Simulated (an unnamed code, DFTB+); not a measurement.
Loss of CH4: C3H7O → C2H3O + CH4

Species: C3H7O `CC(C)[O]`, doublet; C2H3O (vinyloxy radical) `C=C[O]`, doublet; CH4 `C`, singlet. This is a balance of energies; it says nothing on the path, which may need atoms to shift.

Shapes, held fixed at every level: PBE0-D4/def2-TZVP. Programs: unnamed code, DFTB+ 25.1. The zero-point and thermal change to 298 K, harmonic and unscaled (PBE0-D4/def2-TZVP), is -11.8 kJ/mol.

```
                level                    kind  ΔH(298 K) (kJ/mol) core time (sum over the molecules)
                DFTB2          semi-empirical               +20.1                                  -
     SPW92/def2-TZVPP                     LDA               +26.8                               14 s
  B3LYP-D4/def2-TZVPP           global hybrid               -18.5                               41 s
  BHLYP-D4/def2-TZVPP           global hybrid                -0.7                               40 s
r2SCAN0-D4/def2-TZVPP           global hybrid                +3.6                               56 s
   wB97M-V/def2-TZVPP  range-separated hybrid                -4.8                              2 min
   wB97X-V/def2-TZVPP  range-separated hybrid                +3.2                               94 s
    B2PLYP/def2-TZVPP           double hybrid               -22.2                               46 s
```

B2PLYP/def2-TZVPP gives ΔH(298 K) = -22.2 kJ/mol; the levels span -22.2 to +26.8. They disagree on the sign: 4 of 8 are positive. The median of the levels is +1.2. No measured value is set beside it here. Spin contamination: C2H3O (⟨S²⟩ up to 0.92). Open shells run unrestricted. B2PLYP/def2-TZVPP lies outside the range of all other levels here, so it shouldn't be taken on trust. Core time is wall time times threads, on shared x86 and Arm servers, and rough.

Cost, on various AMD EPYC and Intel Xeon processors (where recorded): PBE0-D4/def2-TZVP vibrational analysis in the unnamed code (3 runs, 5 to 11 atoms), 1.7 s to 1.7 min each on 2 to 4 threads. Some hosts were shared, and the unnamed code was a development build.
